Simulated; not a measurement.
Relaxation of CHO$_{3}$ (5 atoms, charge 0, multiplicity 2), to a largest force component of 0.02 eV/Å in at most 40 steps.

Computed with an electronic-structure code, UKS revPBE/STO-3G.

```xyz
5
Properties=species:S:1:pos:R:3
O 0.733 -1.160 0.765
C 0.052 -0.329 0.148
O -1.061 -0.790 -0.163
O 0.469 0.881 -0.131
H -0.193 1.397 -0.618
```

Problem. Where does it end, and by what steps?

Solution. The run converged. Limits of this set-up: minimal basis. After 6 steps the energy has fallen by 1.246 eV; O4 moved furthest, 0.12 Å.

| step | energy less start (eV) | largest force component (eV/Å) | accepted |
| --- | --- | --- | --- |
| 0 | 0.0000 | 7.357 | yes |
| 1 | -1.0887 | 2.165 | yes |
| 2 | -1.2262 | 0.844 | yes |
| 3 | -1.2320 | 1.041 | yes |
| 4 | -1.2454 | 0.133 | yes |
| 5 | -1.2447 | 0.164 | no |
| 6 | -1.2461 | 0.003 | yes |

```xyz
5
Properties=species:S:1:pos:R:3
O 0.815 -1.218 0.823
C 0.047 -0.353 0.156
O -1.162 -0.771 -0.215
O 0.554 0.965 -0.126
H -0.254 1.378 -0.638
```

Whether the end is a true minimum wasn't checked by a vibrational analysis.

The run took 7.8 s on 1 thread of Arm Neoverse V2, with other jobs on the host, peak memory 0.11 GiB.
